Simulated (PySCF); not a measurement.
# C₄H₆F₂: NMR shifts at several levels of theory, part 2 of 2

PySCF 2.14.0. Atoms count from 0. The steps go on from the part before.

**9. Nuclear shieldings: wB97X-D/pcSseg-2**

The job: settings as JSON, then the geometry in Å.

```
{"job": {"kind": "nmr", "xc": "wB97X-D", "basis": "pcSseg-2", "pop": false}, "charge": 0, "multiplicity": 1}
C     -1.394041    -0.421697     0.670204
C     -0.631254     0.797402     0.273670
C      0.583210     0.831151    -0.281734
C      1.404939    -0.381836    -0.582708
F      0.862149    -1.103612    -1.597856
F      2.645550    -0.007431    -0.965651
H     -0.801367    -1.343980     0.601482
H     -2.270594    -0.549915     0.013054
H     -1.782879    -0.326487     1.696405
H     -1.136687     1.755977     0.439205
H      1.043892     1.782753    -0.562245
H      1.507920    -1.061927     0.282711
```

With the program's defaults for keys left out, this is: GIAO wB97X-D/pcSseg-2 NMR shielding, non-relativistic, gas phase.

What it wrote:

```text
coarse grid: 10240 points
cycle   1  E = -355.6348907082  dE =  7.904e-01  |g| = 7.625e-01  |ddm| = 2.281e+00
cycle   2  E = -355.6273481695  dE =  7.543e-03  |g| = 8.729e-01  |ddm| = 7.304e-01
cycle   3  E = -355.7339090768  dE = -1.066e-01  |g| = 5.545e-02  |ddm| = 3.695e-01
cycle   4  E = -355.7344259583  dE = -5.169e-04  |g| = 2.496e-02  |ddm| = 4.924e-02
cycle   5  E = -355.7345646863  dE = -1.387e-04  |g| = 6.123e-03  |ddm| = 2.647e-02
cycle   6  E = -355.7345727920  dE = -8.106e-06  |g| = 2.137e-03  |ddm| = 6.766e-03
final grid: 100272 points
cycle   7  E = -355.7377811649  dE = -2.224e-04  |g| = 1.111e-02  |ddm| = 5.532e-02
cycle   8  E = -355.7377785577  dE =  2.607e-06  |g| = 1.242e-02  |ddm| = 1.135e-02
cycle   9  E = -355.7377994975  dE = -2.094e-05  |g| = 6.280e-04  |ddm| = 5.424e-03
cycle  10  E = -355.7377995599  dE = -6.244e-08  |g| = 3.850e-04  |ddm| = 8.792e-04
cycle  11  E = -355.7377995933  dE = -3.338e-08  |g| = 7.264e-05  |ddm| = 3.202e-04
cycle  12  E = -355.7377995944  dE = -1.163e-09  |g| = 2.778e-05  |ddm| = 8.733e-05
cycle  13  E = -355.7377995947  dE = -2.342e-10  |g| = 5.696e-06  |ddm| = 4.331e-05
converged SCF energy = -355.7377995947

GIAO shielding tensors (ppm)
atom      isotropic    diamagn.    paramagn.     s11        s22        s33       span
  0 C      167.228     239.432     -72.203    152.547    167.165    181.973     29.427
  1 C       34.965     254.871    -219.906    -92.679     35.965    161.609    254.288
  2 C       44.233     254.266    -210.032    -68.063     69.302    131.461    199.525
  3 C       65.832     237.048    -171.216     44.339     64.904     88.253     43.914
  4 F      294.670     470.331    -175.661    189.092    332.313    362.606    173.514
  5 F      318.074     464.579    -146.505    214.206    346.436    393.581    179.375
  6 H       29.322      30.646      -1.324     25.140     30.048     32.780      7.640
  7 H       29.595      28.413       1.182     26.314     26.974     35.498      9.184
  8 H       29.763      28.482       1.281     26.089     27.252     35.949      9.861
  9 H       25.164      30.800      -5.636     23.419     24.106     27.967      4.548
 10 H       25.422      31.237      -5.815     23.429     24.343     28.494      5.065
 11 H       24.946      29.568      -4.622     22.390     25.466     26.983      4.592
```

Wall time 46 s (1 thread of Arm Neoverse V2, shared host); peak memory 1.3 GiB.

Key values: δ C1 149.5, C2 140.2, C3 118.6, C0 17.2, H11 6.41, H9 6.19 ppm.

**10. Shielding tensors: LC-wPBE/pcSseg-2**

The job, as its differences from that of step 9:

```diff
@@ -1,2 +1,2 @@
-{"job": {"kind": "nmr", "xc": "wB97X-D", "basis": "pcSseg-2", "pop": false}, "charge": 0, "multiplicity": 1}
+{"job": {"kind": "nmr", "xc": "LC-wPBE", "basis": "pcSseg-2", "pop": false}, "charge": 0, "multiplicity": 1}
 C     -1.394041    -0.421697     0.670204
```

Level: GIAO LC-wPBE/pcSseg-2 NMR shielding, non-relativistic, gas phase.

What it wrote:

```text
coarse grid: 10240 points
cycle   1  E = -355.5257417183  dE =  8.813e-01  |g| = 7.851e-01  |ddm| = 2.260e+00
cycle   2  E = -355.5348861444  dE = -9.144e-03  |g| = 8.552e-01  |ddm| = 7.062e-01
cycle   3  E = -355.6346068785  dE = -9.972e-02  |g| = 5.717e-02  |ddm| = 3.430e-01
cycle   4  E = -355.6352257201  dE = -6.188e-04  |g| = 2.370e-02  |ddm| = 5.186e-02
cycle   5  E = -355.6353565889  dE = -1.309e-04  |g| = 5.879e-03  |ddm| = 2.654e-02
cycle   6  E = -355.6353646353  dE = -8.046e-06  |g| = 1.930e-03  |ddm| = 6.777e-03
final grid: 100272 points
cycle   7  E = -355.6390592255  dE = -1.624e-04  |g| = 1.029e-02  |ddm| = 4.758e-02
cycle   8  E = -355.6390586964  dE =  5.291e-07  |g| = 1.133e-02  |ddm| = 9.675e-03
cycle   9  E = -355.6390755463  dE = -1.685e-05  |g| = 4.661e-04  |ddm| = 4.412e-03
cycle  10  E = -355.6390756291  dE = -8.281e-08  |g| = 2.495e-04  |ddm| = 9.050e-04
cycle  11  E = -355.6390756440  dE = -1.485e-08  |g| = 5.886e-05  |ddm| = 2.223e-04
cycle  12  E = -355.6390756448  dE = -7.933e-10  |g| = 2.668e-05  |ddm| = 7.283e-05
converged SCF energy = -355.6390756448

GIAO shielding tensors (ppm)
atom      isotropic    diamagn.    paramagn.     s11        s22        s33       span
  0 C      171.748     237.243     -65.495    157.509    171.840    185.894     28.385
  1 C       34.828     254.089    -219.260    -99.679     36.845    167.319    266.999
  2 C       44.305     254.072    -209.767    -73.532     71.145    135.301    208.834
  3 C       67.266     236.611    -169.345     44.967     65.841     90.989     46.023
  4 F      301.441     470.037    -168.595    196.368    335.089    372.867    176.499
  5 F      321.728     463.898    -142.170    219.041    347.404    398.739    179.699
  6 H       29.301      30.368      -1.067     24.953     29.928     33.022      8.069
  7 H       29.619      28.477       1.142     26.263     26.840     35.753      9.490
  8 H       29.772      28.605       1.166     25.977     27.136     36.201     10.224
  9 H       25.033      30.727      -5.693     23.276     23.936     27.887      4.611
 10 H       25.298      31.279      -5.981     23.255     24.171     28.468      5.214
 11 H       24.913      29.681      -4.768     22.238     25.488     27.013      4.774
```

Run time: 53 s. Hardware: 1 thread of Arm Neoverse V2, shared host; peak memory 1.2 GiB.

This run: δ C1 153.5, C2 144.0, C3 121.0, C0 16.5, H11 6.40, H9 6.28 ppm.

**11. Nuclear shieldings: PBE0/STO-3G**

The job, as its differences from that of step 10:

```diff
@@ -1,2 +1,2 @@
-{"job": {"kind": "nmr", "xc": "LC-wPBE", "basis": "pcSseg-2", "pop": false}, "charge": 0, "multiplicity": 1}
+{"job": {"kind": "nmr", "xc": "PBE0", "basis": "STO-3G", "pop": true}, "charge": 0, "multiplicity": 1}
 C     -1.394041    -0.421697     0.670204
```

With the program's defaults for keys left out, this is: GIAO PBE0/STO-3G NMR shielding, non-relativistic, gas phase.

What it wrote:

```text
coarse grid: 10240 points
cycle   1  E = -350.4889476439  dE =  7.775e-01  |g| = 5.524e-01  |ddm| = 4.332e+00
cycle   2  E = -350.5107740058  dE = -2.183e-02  |g| = 5.443e-01  |ddm| = 1.444e+00
cycle   3  E = -350.5959290844  dE = -8.516e-02  |g| = 2.497e-02  |ddm| = 6.767e-01
cycle   4  E = -350.5960620736  dE = -1.330e-04  |g| = 1.797e-02  |ddm| = 5.754e-02
cycle   5  E = -350.5961472117  dE = -8.514e-05  |g| = 7.087e-03  |ddm| = 2.873e-02
cycle   6  E = -350.5961622698  dE = -1.506e-05  |g| = 7.145e-04  |ddm| = 9.026e-03
cycle   7  E = -350.5961624555  dE = -1.858e-07  |g| = 9.496e-05  |ddm| = 1.208e-03
final grid: 100272 points
cycle   8  E = -350.5610873041  dE = -8.298e-06  |g| = 3.735e-03  |ddm| = 1.283e-02
cycle   9  E = -350.5610885019  dE = -1.198e-06  |g| = 3.232e-03  |ddm| = 9.044e-03
cycle  10  E = -350.5610916995  dE = -3.198e-06  |g| = 2.406e-04  |ddm| = 4.192e-03
cycle  11  E = -350.5610917149  dE = -1.541e-08  |g| = 9.022e-05  |ddm| = 3.805e-04
cycle  12  E = -350.5610917172  dE = -2.318e-09  |g| = 2.519e-05  |ddm| = 1.343e-04
cycle  13  E = -350.5610917174  dE = -2.000e-10  |g| = 2.750e-06  |ddm| = 3.433e-05
converged SCF energy = -350.5610917174

GIAO shielding tensors (ppm)
atom      isotropic    diamagn.    paramagn.     s11        s22        s33       span
  0 C      214.054     244.701     -30.647    204.100    213.023    225.039     20.939
  1 C      121.345     251.547    -130.202     31.503    121.953    210.579    179.077
  2 C      126.933     253.422    -126.490     41.159    137.129    202.510    161.352
  3 C      150.444     251.811    -101.367    114.160    157.155    180.018     65.857
  4 F      405.903     454.693     -48.790    364.167    393.402    460.140     95.974
  5 F      421.666     451.994     -30.327    378.320    416.403    470.277     91.957
  6 H       31.060      31.905      -0.845     25.666     31.496     36.019     10.353
  7 H       31.250      29.468       1.781     27.236     27.577     38.936     11.700
  8 H       31.285      29.341       1.945     26.849     27.774     39.233     12.383
  9 H       27.023      30.628      -3.605     24.451     27.303     29.316      4.864
 10 H       27.087      30.982      -3.895     24.365     27.671     29.225      4.860
 11 H       29.130      31.627      -2.497     25.252     29.018     33.122      7.870
```

Run time: 2.4 s. Hardware: 1 thread of Arm Neoverse V2, shared host; peak memory 0.55 GiB.

Key values: δ C1 113.3, C2 107.8, C3 84.2, C0 20.6, H9 5.58, H10 5.52 ppm.

**12. NMR shieldings: PBE0/6-31G**

The job, as its differences from that of step 11:

```diff
@@ -1,2 +1,2 @@
-{"job": {"kind": "nmr", "xc": "PBE0", "basis": "STO-3G", "pop": true}, "charge": 0, "multiplicity": 1}
+{"job": {"kind": "nmr", "xc": "PBE0", "basis": "6-31G", "pop": true}, "charge": 0, "multiplicity": 1}
 C     -1.394041    -0.421697     0.670204
```

Method: GIAO PBE0/6-31G NMR shielding, non-relativistic, gas phase.

What it wrote:

```text
coarse grid: 10240 points
cycle   1  E = -355.1498740074  dE =  7.575e-01  |g| = 7.033e-01  |ddm| = 3.105e+00
cycle   2  E = -355.0782743920  dE =  7.160e-02  |g| = 9.880e-01  |ddm| = 1.417e+00
cycle   3  E = -355.2484466595  dE = -1.702e-01  |g| = 6.728e-02  |ddm| = 8.230e-01
cycle   4  E = -355.2494613757  dE = -1.015e-03  |g| = 2.745e-02  |ddm| = 9.048e-02
cycle   5  E = -355.2496191923  dE = -1.578e-04  |g| = 1.200e-02  |ddm| = 3.214e-02
cycle   6  E = -355.2496575982  dE = -3.841e-05  |g| = 7.940e-04  |ddm| = 1.263e-02
cycle   7  E = -355.2496577238  dE = -1.256e-07  |g| = 3.804e-04  |ddm| = 1.183e-03
final grid: 100272 points
cycle   8  E = -355.2285776947  dE = -2.033e-05  |g| = 8.073e-03  |ddm| = 1.907e-02
cycle   9  E = -355.2285703145  dE =  7.380e-06  |g| = 1.050e-02  |ddm| = 1.691e-02
cycle  10  E = -355.2285922933  dE = -2.198e-05  |g| = 7.843e-04  |ddm| = 9.470e-03
cycle  11  E = -355.2285924250  dE = -1.317e-07  |g| = 9.513e-05  |ddm| = 7.609e-04
cycle  12  E = -355.2285924266  dE = -1.536e-09  |g| = 5.275e-05  |ddm| = 1.365e-04
cycle  13  E = -355.2285924271  dE = -5.730e-10  |g| = 1.475e-05  |ddm| = 5.184e-05
converged SCF energy = -355.2285924271

GIAO shielding tensors (ppm)
atom      isotropic    diamagn.    paramagn.     s11        s22        s33       span
  0 C      182.772     248.646     -65.874    168.650    183.372    196.295     27.644
  1 C       66.549     252.750    -186.202    -41.921     63.501    178.066    219.987
  2 C       73.384     254.685    -181.301    -23.642     93.791    150.003    173.646
  3 C       87.898     243.727    -155.830     65.649     88.383    109.661     44.012
  4 F      305.781     473.671    -167.890    205.031    335.918    376.395    171.364
  5 F      328.530     470.451    -141.921    232.645    358.005    394.941    162.296
  6 H       30.536      30.425       0.111     25.969     31.342     34.296      8.328
  7 H       30.587      29.014       1.574     27.164     27.904     36.695      9.530
  8 H       30.904      29.134       1.770     27.104     28.439     37.170     10.067
  9 H       26.276      29.214      -2.938     24.435     26.211     28.183      3.748
 10 H       26.590      29.277      -2.687     24.906     26.308     28.557      3.651
 11 H       26.026      28.717      -2.691     22.956     26.262     28.860      5.905
```

Run time: 4.3 s. Hardware: 1 thread of Arm Neoverse V2, shared host; peak memory 0.55 GiB.

In short: δ C1 133.0, C2 126.2, C3 111.6, C0 16.8, H11 6.59, H9 6.34 ppm.

**13. Run by run: NMR shifts**

Shifts (ppm) of some atoms, chosen among heavy atoms and hydrogens apart, means over like atoms, with basis size and wall time:

| run | C1 | C2 | C3 | C0 | H11 | H9 | F4 | functions | time |
| --- | --- | --- | --- | --- | --- | --- | --- | --- | --- |
| PBE0/pcSseg-2 | 148.4 | 139.2 | 118.5 | 17.6 | 6.48 | 6.22 | -126.4 | 300 | 37 s |
| mPW1PW91/pcSseg-2 | 148.4 | 139.1 | 118.5 | 17.7 | 6.47 | 6.19 | -126.0 | 300 | 36 s |
| WP04/pcSseg-2 | 147.4 | 136.7 | 122.2 | 18.8 | 6.40 | 5.88 | -125.0 | 300 | 38 s |
| B97-2/pcSseg-2 | 145.2 | 136.1 | 117.4 | 17.8 | 6.48 | 6.15 | -126.1 | 300 | 36 s |
| BHandHLYP/pcSseg-2 | 149.8 | 138.8 | 114.2 | 16.8 | 6.29 | 6.17 | -113.0 | 300 | 34 s |
| CAM-B3LYP/pcSseg-2 | 151.4 | 141.7 | 120.2 | 16.7 | 6.49 | 6.20 | -117.2 | 300 | 46 s |
| wB97X-D/pcSseg-2 | 149.5 | 140.2 | 118.6 | 17.2 | 6.41 | 6.19 | -120.0 | 300 | 46 s |
| LC-wPBE/pcSseg-2 | 153.5 | 144.0 | 121.0 | 16.5 | 6.40 | 6.28 | -108.0 | 300 | 53 s |
| PBE0/STO-3G | 113.3 | 107.8 | 84.2 | 20.6 | 3.47 | 5.58 | -109.4 | 36 | 2.4 s |
| PBE0/6-31G | 133.0 | 126.2 | 111.6 | 16.8 | 6.59 | 6.34 | -139.8 | 66 | 4.3 s |

**14. Summary of results**

The summary covers parts 1 to 2.

| quantity | value |
| --- | --- |
| point group | C1 |
| rotational constants (main isotopes) | 6.98, 2.24, 1.87 GHz |
| 13C shifts against TMS (PBE0/pcSseg-2) | 148.4, 139.2, 118.5, 17.6 ppm |
| 1H shifts against TMS (PBE0/pcSseg-2, means over atoms taken as alike) | 6.48, 6.22, 5.95, 1.83 ppm |
| 19F shifts against CFCl3 (PBE0/pcSseg-2, means over atoms taken as alike) | -126.4 ppm |
| range of the shift of C1 | 113.3 to 153.5 ppm |
| property runs in this session | 10, of which 0 failed and 1 gave unsound results |

In words: Single values in the summary come from the first run of each kind that ended normally (PBE0/pcSseg-2), which need not be the best level. Over 7 steps the energy fell by 0.123 eV; of the close pairs, C0–H6 changed most, 1.060 to 1.098 Å. The most deshielded hydrogen is H11 (hydrogen on an allylic sp3 CH bonded to 2 F), at 6.48 ppm: its carbon carries F, an electronegative neighbour. At PBE0/pcSseg-2: The widest tensor belongs to C1: span 250 ppm, with a paramagnetic part of -219 ppm. In ppm, C1 moves most: its shift spreads over 40.1 ppm, from 113.3 (PBE0/STO-3G) to 153.5 (LC-wPBE/pcSseg-2). A minimal basis is unusable for shieldings, so that end is no result.
